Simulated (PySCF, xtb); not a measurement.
One start, two levels: hydrogen peroxide (intended: SMILES OO), every atom displaced at random, sigma 0.10 A.

```xyz
4

O      0.0392    -0.3644     0.5430
O     -0.0100     0.3624    -0.6194
H     -0.0503    -1.2414     0.7155
H      0.0211     1.2434    -0.6391
```
Charge 0, spin multiplicity 1.

With GFN2-xTB in xtb the first stationary point (minimum) lies 1.27 eV below the start; the intended bonds are there; point group C2h.

**Question.** What does B3LYP-D3(BJ)/def2-SVP, restricted, density fitting (PySCF) give from the same start?

**Answer.** The same connectivity: the first stationary point (minimum) lies 1.91 eV below the start; the intended bonds are there; point group C2.
Distances (Å): O1–O2 1.442, O1–H3 0.971, O2–H4 0.971; angles (°): O2–O1–H3 100.4, O1–O2–H4 100.4.  Bonds are judged by distance (1.2 times the sum of covalent radii, 1.32 for bridging hydrogen, 1.5 where pieces are held stiffly; atoms across a flat four-ring of two O, N, S or halogen bridges, and doubly bridged s-block atoms, are not joined).
